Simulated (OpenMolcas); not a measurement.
# NO2 (nitrogen dioxide), step by step

We compute a single-point energy (UHF/STO-3G), then the energy (CASSCF(5,5)/STO-3G), then the energy (CASPT2(5,5)/STO-3G), then a single-point energy (SC-NEVPT2(5,5)/STO-3G) of NO2 (nitrogen dioxide). 

Program for the calculation: OpenMolcas 26.06.

1 further run of the same task is left out (for a known fault of the program).

## 1. Starting point

The species is NO2 (3 atoms), meant as a doublet with charge 0. SMILES: `[O]N=O`. The N2–O3 distance was set to 2.066 Å, away from the relaxed value. At this shape a bond of the SMILES string is far longer than usual.

Bond lengths: O1–N2 1.181 Å. A long bond or contact: N2–O3 2.066 Å.

## 2. A single-point energy at UHF/STO-3G (run 1)

File step1.inp:

```
>>> EXPORT MOLCAS_PRINT=2
&GATEWAY
BasLib=$CurrDir
Coord
3
angstrom
O       -0.018851      -1.924270      -0.212816
N       -0.468421      -0.840260      -0.344166
O        0.046180       1.100790       0.141070
Basis=STO-3G
Group=NoSym
&SEWARD
&SCF
UHF
Spin=2
Scramble=0.25
PrOrbitals=1 1
```

The basis set STO-3G is read from a file made from the Basis Set Exchange's data (not shown).

Launch:

```console
$ export MOLCAS_MEM=1860
$ pymolcas step1.inp > step1.log
```

The log of the run:

```text
--- Start Module: gateway ---
[...]
--- Stop Module: gateway /rc=_RC_ALL_IS_WELL_ ---
--- Start Module: seward ---
[...]
      Basis functions           15
--- Stop Module: seward /rc=_RC_ALL_IS_WELL_ ---
--- Start Module: scf ---
[...]
       Convergence after  92 Iterations
[...]
::    Total SCF energy                               -201.3311353808
[...]
      Total spin, S                                     1.0150330771
[...]
      Total electronic charge=   23.000000
      Total            charge=   -0.000000
[...]
      Dipole Moment (debye):
      Origin of the operator (angstrom)=   -0.1331   -0.5422   -0.1297
                   X=  1.3280E-01               Y= -3.2737E-01               Z=  3.8021E-02           Total=  3.5532E-01
      Quadrupole Moment (debye*angstrom):
[...]
--- Stop Module: scf /rc=_RC_ALL_IS_WELL_ ---
[...]
```

Run time: 5.4 s. Hardware: 1 thread of Arm Neoverse N1, shared host; peak memory 0.37 GiB.

## 3. A single-point energy at CASSCF(5,5)/STO-3G (run 2)

File step2.input:

```
* NO2 CASSCF

&GATEWAY
 BASLIB = $CurrDir
 COORD
 3
 angstrom
 O       -0.018851      -1.924270      -0.212816
 N       -0.468421      -0.840260      -0.344166
 O        0.046180       1.100790       0.141070
 BASIS = STO-3G
 GROUP = NoSym

&SEWARD

&RASSCF
 FILEORB = $CurrDir/step1.UnaOrb
 SPIN = 2
 NACTEL = 5 0 0
 INACTIVE = 9
 RAS2 = 5
 ORBLISTING = Nothing
 ORBAPPEAR = Compact
```

The basis set STO-3G is read from a file made from the Basis Set Exchange's data (not shown).

Launch:

```console
$ export MOLCAS_MEM=1860
$ pymolcas step2.input > step2.log
```

The log of the run:

```text
--- Start Module: gateway ---
[...]
--- Stop Module: gateway /rc=_RC_ALL_IS_WELL_ ---
--- Start Module: seward ---
[...]
      Basis functions           15
--- Stop Module: seward /rc=_RC_ALL_IS_WELL_ ---
--- Start Module: rasscf ---
[...]
      Number of active orbitals                  5
[...]
      Spin quantum number                      0.5
[...]
      Active orbitals                            5
[...]
      Number of CSFs                            75
[...]
      Number of root(s) required                 1
[...]
      Convergence after 10 iterations
[...]
      printout of CI-coefficients larger than  0.05 for root  1
      energy=    -201.383005
      conf/sym  11111     Coeff  Weight
             1  22u00  -0.74516 0.55526
             6  2udu0   0.33611 0.11297
            16  2uud0   0.19430 0.03775
            30  20u20  -0.47458 0.22523
            41  02u02  -0.19804 0.03922
            63  0udu2   0.08956 0.00802
[...]
      Natural orbitals and occupation numbers for root  1
      sym 1:   1.865681   1.353422   1.000077   0.646488   0.134332
      ************************************************************************************************************************
      *                                                    Final results                                                     *
[...]
::    RASSCF root number  1 Total energy:   -201.38300538
[...]
      Total electronic charge=   23.000000
      Total            charge=   -0.000000
[...]
      Dipole Moment (debye):
      Origin of the operator (angstrom)=   -0.1331   -0.5422   -0.1297
                   X=  2.0263E-01               Y= -4.1188E-01               Z=  6.7304E-02           Total=  4.6393E-01
      Quadrupole Moment (debye*angstrom):
[...]
--- Stop Module: rasscf /rc=_RC_ALL_IS_WELL_ ---
[...]
```

Wall time 2.6 s (1 thread of Arm Neoverse N1, shared host); peak memory 0.37 GiB.

## 4. The energy at CASPT2(5,5)/STO-3G (run 3)

File step3.inp:

```
&GATEWAY
 BasLib = $CurrDir
 Coord
 3
 angstrom
 O       -0.018851      -1.924270      -0.212816
 N       -0.468421      -0.840260      -0.344166
 O        0.046180       1.100790       0.141070
 Basis = STO-3G
 Group = NoSym

&SEWARD

&RASSCF
 FileOrb = $CurrDir/step2.RasOrb
 Spin = 2
 Nactel = 5 0 0
 Inactive = 9
 Ras2 = 5
 OrbListing = Nothing
 OrbAppear = Compact

&CASPT2
 Imaginary = 0.1
 Frozen = 3
```

The basis set STO-3G is read from a file made from the Basis Set Exchange's data (not shown).

Launch:

```console
$ export MOLCAS_MEM=1860
$ pymolcas step3.inp > step3.log
```

The log of the run:

```text
--- Start Module: gateway ---

                                              &GATEWAY

                       available to each process: 1.9 GB of memory, 1 thread

 Basis Set     1 Label: O.STO-3G
 Basis set is read from library:.
 basistype.tbl is not found

 Basis Set     2 Label: N.STO-3G
 Basis set is read from library:.
 basistype.tbl is not found

 Basis Set     3 Label: O.STO-3G
 Basis set is read from library:.
 basistype.tbl is not found

++    Symmetry information:
      ---------------------

                    Character Table for C1

                             E
                    a        1  x, y, xy, Rz, z, xz, Ry, yz, Rx, I
--

++    Basis set information:
      ----------------------

      Basis set label: O.STO-3G.........

      Electronic valence basis set:
      ------------------
      Associated Effective Charge   8.000000 au
      Associated Actual Charge      8.000000 au
      Nuclear Model: Point charge

      Shell  nPrim  nBasis  Cartesian Spherical Contaminant
         s       6       2        X
[... 108 lines left out ...]
      Nuclear repulsion energy =   50.55662935
[... 76 lines left out ...]
      Convergence after  4 iterations
[... 10 lines left out ...]
      printout of CI-coefficients larger than  0.05 for root  1
[... 1 line left out ...]
      conf/sym  11111     Coeff  Weight
[... 10 lines left out ...]
      *                                                    Final results                                                     *
[... 6 lines left out ...]
      RASSCF energy for state  1                   -201.38300538
[... 12 lines left out ...]
::    RASSCF root number  1 Total energy:   -201.38300538
[... 29 lines left out ...]
      Dipole Moment (debye):
[... 28 lines left out ...]
      Spin density orbitals for root   1 are written to the SPDORB.1 file
[... 52 lines left out ...]
      Imaginary shift                            0.10
[... 3 lines left out ...]
--------------------------------------------------------------------------------
 Estimated memory requirements:
  POLY3 :                   254030
  RHS:                      259663
  SIGMA :                   253000
  PRPCTL:                        0
 Available workspace:    232488652

++ CASPT2 computation for group   1

********************************************************************************
 Multi-State initialization phase begins for group   1
--------------------------------------------------------------------------------
********************************************************************************
 Compute H0 matrices for state    1
--------------------------------------------------------------------------------
--------------------------------------------------------------------------------
 H0 matrices have been computed.

********************************************************************************
  CASPT2 EQUATION SOLUTION
--------------------------------------------------------------------------------
 Invalid disk address                    -8
 I/O error in DaFile_checkarg
 Unit =                    45

--- Stop Module: caspt2 /rc=-6 ---

.########################.
.# Non-zero return code #.
.########################.

    Timing: Wall=2.27 User=1.74 System=0.52
```

Wall time 2.6 s (1 thread of Arm Neoverse N1, shared host); peak memory 0.37 GiB.

The job broke off with an error.

## 5. A single-point energy at SC-NEVPT2(5,5)/STO-3G (run 4)

File step4.input:

```
&GATEWAY
BasLib
$CurrDir
Coord
3
angstrom
O       -0.018851      -1.924270      -0.212816
N       -0.468421      -0.840260      -0.344166
O        0.046180       1.100790       0.141070
Basis
STO-3G
Group
NoSym
&SEWARD
&RASSCF
FileOrb
$CurrDir/step2.RasOrb
Spin
2
Nactel
5 0 0
Inactive
9
Ras2
5
OrbListing
Nothing
OrbAppear
Compact
&CASPT2
SC-NEVPT2
Frozen
3
```

The basis set STO-3G is read from a file made from the Basis Set Exchange's data (not shown).

Launch:

```console
$ export MOLCAS_MEM=1860
$ pymolcas step4.input > step4.log
```

The log of the run:

```text
--- Start Module: gateway ---
[...]
--- Stop Module: gateway /rc=_RC_ALL_IS_WELL_ ---
[...]
      Basis functions           15
[...]
--- Start Module: rasscf ---
[...]
      Number of active orbitals                  5
[...]
      Spin quantum number                      0.5
[...]
      Active orbitals                            5
[...]
      Number of CSFs                            75
[...]
      Number of root(s) required                 1
[...]
      Convergence after  4 iterations
[...]
      printout of CI-coefficients larger than  0.05 for root  1
      energy=    -201.383005
      conf/sym  11111     Coeff  Weight
             1  22u00  -0.74516 0.55527
             6  2udu0   0.33611 0.11297
            16  2uud0   0.19430 0.03775
            30  20u20  -0.47458 0.22523
            41  02u02  -0.19804 0.03922
            63  0udu2   0.08956 0.00802
[...]
      Natural orbitals and occupation numbers for root  1
      sym 1:   1.865680   1.353426   1.000077   0.646485   0.134332
      ************************************************************************************************************************
      *                                                    Final results                                                     *
[...]
::    RASSCF root number  1 Total energy:   -201.38300538
[...]
      Total electronic charge=   23.000000
      Total            charge=   -0.000000
[...]
      Dipole Moment (debye):
      Origin of the operator (angstrom)=   -0.1331   -0.5422   -0.1297
                   X=  2.0264E-01               Y= -4.1185E-01               Z=  6.7309E-02           Total=  4.6391E-01
      Quadrupole Moment (debye*angstrom):
[...]
--- Stop Module: rasscf /rc=_RC_ALL_IS_WELL_ ---
--- Start Module: caspt2 ---
[...]
 ###    WARNING: User changed nr of frozen orbitals.                         ###
 ###############################################################################
[...]
      E2 (Variational):          -0.0662555687
[...]
      E2 (Variational):          -0.0658551567
      Total energy:            -201.4488605366
[...]
      Reference weight:           0.97125
[...]
::    SC-NEVPT2 Root  1     Total energy:   -201.44886054
[...]
--- Stop Module: caspt2 /rc=_RC_ALL_IS_WELL_ ---
[...]
```

Run time: 2.6 s. Hardware: 1 thread of Arm Neoverse N1, shared host; peak memory 0.37 GiB.

## 6. Results

```
                                                    quantity                value
                             run 1, UHF/STO-3G: total energy        -201.33114 Eh
                            run 1, UHF/STO-3G: dipole moment               0.36 D
       run 1, UHF/STO-3G: HOMO energy (highest over α and β)             -9.07 eV
        run 1, UHF/STO-3G: LUMO energy (lowest over α and β)              6.80 eV
                                     run 1, UHF/STO-3G: ⟨S²⟩                2.045
                     run 2, CASSCF(5,5)/STO-3G: total energy        -201.38301 Eh
   run 2, CASSCF(5,5)/STO-3G: dipole moment (CASSCF density)               0.46 D
                  run 4, SC-NEVPT2(5,5)/STO-3G: total energy        -201.44886 Eh
run 4, SC-NEVPT2(5,5)/STO-3G: dipole moment (CASSCF density)               0.46 D
                                   run 3, CASPT2(5,5)/STO-3G  no result (crashed)
```

In words: ⟨S²⟩ (run 1, UHF/STO-3G) is 2.05 where a pure doublet has 0.75: the reference is spin-contaminated. 1 of the 4 runs did not end normally.
